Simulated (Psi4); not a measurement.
**HF/aug-cc-pVDZ run of Si2H6 (SMILES [SiH3][SiH3])**

What is the energy change on altering one bond length of Si2H6 at HF/aug-cc-pVDZ? 

The calculation is run with Psi4 1.11.

### Step 1. The system as given

Si2H6: 8 atoms, total charge 0, spin state singlet. SMILES: `[SiH3][SiH3]`. The shape is that of a PBE0-D4/def2-TZVP optimisation.

Bond lengths: Si1–Si2 2.338 Å, Si1–H3 1.488 Å, Si1–H4 1.488 Å, Si1–H5 1.488 Å, Si2–H6 1.488 Å, Si2–H7 1.488 Å, Si2–H8 1.488 Å. Some angles: Si1–Si2–H6 110.3°, Si1–Si2–H7 110.3°, Si1–Si2–H8 110.3°, Si2–Si1–H3 110.3°, Si2–Si1–H4 110.3°, Si2–Si1–H5 110.3°, H6–Si2–H7 108.7°, H6–Si2–H8 108.7°, H7–Si2–H8 108.7°, H3–Si1–H4 108.7°.

### Step 2. Energy and gradient at HF/aug-cc-pVDZ

h6si2.xyz

```xyz
8
H6Si2
Si    -0.340500     0.490200    -1.004900
Si     0.363500    -0.504400     0.991000
H      0.833900     0.948200    -1.794900
H     -1.112900    -0.483900    -1.821900
H     -1.208000     1.664100    -0.717900
H      1.139000     0.468600     1.806300
H      1.228100    -1.680500     0.704000
H     -0.811000    -0.959200     1.782600
```

calc.py

```python
import psi4

psi4.set_memory('1600 MB')
psi4.set_num_threads(1)
psi4.set_output_file('h6si2.out', False)

with open('h6si2.xyz') as f:
    atoms = ''.join(f.readlines()[2:])
m = psi4.geometry('0 1\n' + atoms + 'symmetry c1\nno_reorient\nno_com')

psi4.set_options({
    'basis': 'aug-cc-pVDZ',
    'puream': True,
    'e_convergence': 1e-09,
    'd_convergence': 1e-08,
    'scf_type': 'pk',
})

energy_value, wavefunction = psi4.gradient("hf", molecule=m, return_wfn=True)
print('gradient / Eh bohr^-1')
print(energy_value.np.round(6))
print(f'energy = {wavefunction.energy():.10f} Eh')
```

Started as:

```console
$ python calc.py
```

h6si2.out:

```text
[...]
  Running in c1 symmetry.
[...]
  Nuclear repulsion =   90.773081159957187
[...]
  Multiplicity = 1
[...]
  Nalpha       = 17
  Nbeta        = 17
[...]
    Number of basis functions: 108
[...]
   @RHF iter   1:  -581.29128477876100   -5.93747e-01   1.60221e-03 DIIS/ADIIS
[...]
   @RHF iter   8:  -581.34058151883744   -1.15392e-10   9.20176e-09 DIIS
[...]
    Orbital Energies [Eh]
    ---------------------
    Doubly Occupied:
       1A    -68.781394     2A    -68.781391     3A     -6.130834
       4A     -6.130718     5A     -4.236903     6A     -4.236645
       7A     -4.236645     8A     -4.236560     9A     -4.236560
      10A     -4.236211    11A     -0.760002    12A     -0.679671
      13A     -0.498959    14A     -0.498949    15A     -0.470815
      16A     -0.470805    17A     -0.404562
[...]
  @RHF Final Energy:  -581.34058151883744
   => Energetics <=
    Nuclear Repulsion Energy =             90.7730811599571865
    One-Electron Energy =                -986.1720785910708855
    Two-Electron Energy =                 314.0584159122763026
    Total Energy =                       -581.3405815188373253
[...]
 Multipole Moments:
 ------------------------------------------------------------------------------------
     Multipole            Electronic (a.u.)      Nuclear  (a.u.)        Total (a.u.)
 ------------------------------------------------------------------------------------
 L = 1.  Multiply by 2.5417464519 to convert [e a0] to [Debye]
 Dipole X            :         -0.7391214            0.7390719           -0.0000495
 Dipole Y            :          0.4564225           -0.4563689            0.0000536
 Dipole Z            :          0.4467894           -0.4467313            0.0000581
 Magnitude           :                                                    0.0000933
[...]
  -Total Gradient:
     Atom            X                  Y                   Z
    ------   -----------------  -----------------  -----------------
       1        0.002127245938    -0.003028969421     0.006078795050
       2       -0.002147809594     0.003051158514    -0.006054754714
       3       -0.000572187052    -0.000245007929     0.000430580183
       4        0.000408542288     0.000474948771     0.000448523734
       5        0.000451512916    -0.000614586381    -0.000108089064
       6       -0.000409853709    -0.000485697550    -0.000460713616
       7       -0.000444121534     0.000598239929     0.000107443939
       8        0.000586670747     0.000249914065    -0.000441785512
[...]
```

On the terminal:

```text
gradient / Eh bohr^-1
[[ 0.002127 -0.003029  0.006079]
 [-0.002148  0.003051 -0.006055]
 [-0.000572 -0.000245  0.000431]
 [ 0.000409  0.000475  0.000449]
 [ 0.000452 -0.000615 -0.000108]
 [-0.00041  -0.000486 -0.000461]
 [-0.000444  0.000598  0.000107]
 [ 0.000587  0.00025  -0.000442]]
energy = -581.3405815188 Eh
```

It took 64 s on 1 thread of Intel Xeon Platinum 8259CL at 2.50GHz (Skylake/Cascade Lake), shared host; peak memory 0.53 GiB.

### Step 3. The distorted shape: a single-point energy at HF/aug-cc-pVDZ

h6si2.json

```json
{
 "schema_name": "qcschema_input",
 "schema_version": 1,
 "molecule": {
  "schema_name": "qcschema_molecule",
  "schema_version": 2,
  "symbols": ["Si", "Si", "H", "H", "H", "H", "H", "H"],
  "geometry": [-0.1516354, 0.26081811, -2.06169687, 1.17873179, -1.61870349, 1.7100075, 2.06765896, 1.12631268, -3.55458051, -1.61125986, -1.57996411, -3.60560311, -2.28278916, 3.14469324, -1.35663438, 2.6442144, 0.22000003, 3.25070121, 2.812589, -3.84121039, 1.1676561, -1.04075155, -2.47815094, 3.2059147],
  "molecular_charge": 0,
  "molecular_multiplicity": 1,
  "fix_symmetry": "c1",
  "fix_com": true,
  "fix_orientation": true
 },
 "driver": "energy",
 "model": {
  "method": "hf",
  "basis": "aug-cc-pVDZ"
 },
 "keywords": {
  "reference": "rhf",
  "puream": true,
  "e_convergence": 1e-09,
  "d_convergence": 1e-08,
  "scf_type": "pk",
  "scf_properties": ["MAYER_INDICES", "LOWDIN_CHARGES", "WIBERG_LOWDIN_INDICES"]
 }
}
```

Started as:

```console
$ psi4 --qcschema h6si2.json -n 1 --memory 1600MB
```

stdout:

```text
[...]
  Running in c1 symmetry.
[...]
  Nuclear repulsion =   89.313734279271927
[...]
  Multiplicity = 1
[...]
  Nalpha       = 17
  Nbeta        = 17
[...]
    Number of basis functions: 108
[...]
   @RHF iter   1:  -581.25014216987836   -6.82950e-01   1.59657e-03 ADIIS/DIIS
[...]
   @RHF iter   9:  -581.30184491849468   -7.43512e-11   9.19928e-09 DIIS
[...]
    Orbital Energies [Eh]
    ---------------------
    Doubly Occupied:
       1A    -68.812825     2A    -68.788312     3A     -6.156069
       4A     -6.137446     5A     -4.262052     6A     -4.261968
       7A     -4.261462     8A     -4.243301     9A     -4.243247
      10A     -4.243236    11A     -0.758599    12A     -0.672952
      13A     -0.505643    14A     -0.493172    15A     -0.477055
      16A     -0.433352    17A     -0.399371
[...]
  @RHF Final Energy:  -581.30184491849468
   => Energetics <=
    Nuclear Repulsion Energy =             89.3137342792719267
    One-Electron Energy =                -982.9310342412518366
    Two-Electron Energy =                 312.3154550434852013
    Total Energy =                       -581.3018449184946803
[...]
 Multipole Moments:
 ------------------------------------------------------------------------------------
     Multipole            Electronic (a.u.)      Nuclear  (a.u.)        Total (a.u.)
 ------------------------------------------------------------------------------------
 L = 1.  Multiply by 2.5417464519 to convert [e a0] to [Debye]
 Dipole X            :        -16.7620967           16.9690112            0.2069146
 Dipole Y            :         22.1376814          -22.4187148           -0.2810334
 Dipole Z            :          5.8007536           -5.8161972           -0.0154436
 Magnitude           :                                                    0.3493307
[...]
```

The result, in JSON:

```text
{
 "driver": "energy",
 "model": {
  "method": "hf",
  "basis": "aug-cc-pVDZ"
 },
 "success": true,
 "return_result": -581.3018449184947,
 "properties": {
  "calcinfo_nbasis": 108,
  "calcinfo_nmo": 108,
  "calcinfo_nalpha": 17,
  "calcinfo_nbeta": 17,
  "calcinfo_natom": 8,
  "nuclear_repulsion_energy": 89.31373427927193,
  "return_energy": -581.3018449184947,
  "scf_one_electron_energy": -982.9310342412518,
  "scf_two_electron_energy": 312.3154550434852,
  "scf_dipole_moment": [0.20691457201791152, -0.2810334434405988, -0.015443571172860437],
  "scf_total_energy": -581.3018449184947,
  "scf_iterations": 9
 }
}
```

Wall time 21 s (1 thread of Intel Xeon Platinum 8259CL at 2.50GHz (Skylake/Cascade Lake), shared host); peak memory 0.53 GiB.

### Step 4. What came out

At HF/aug-cc-pVDZ:

| quantity | value |
| --- | --- |
| first shape: total energy | -581.34058 Eh |
| first shape: dipole moment | 0.00 D |
| first shape: HOMO energy | -11.01 eV |
| first shape: LUMO energy | 1.07 eV |
| first shape: HOMO–LUMO gap | 12.08 eV |
| first shape: largest force on an atom | 0.366 eV/Å |
| distorted shape: total energy | -581.30184 Eh |
| distorted shape: dipole moment | 0.89 D |
| distorted shape: HOMO energy | -10.87 eV |
| distorted shape: LUMO energy | 1.01 eV |
| distorted shape: HOMO–LUMO gap | 11.88 eV |
| energy change with the Si1–H5 bond stretched from 1.488 to 1.934 Å | 1.054 eV |

What this shows: With the Si1–H5 bond stretched from 1.488 to 1.934 Å the energy rises by 1.05 eV (24 kcal/mol). The first shape isn't relaxed at this level, so the change isn't measured from a minimum. The largest force (first shape) is 0.37 eV/Å: the shape isn't a stationary point for this species at this level.
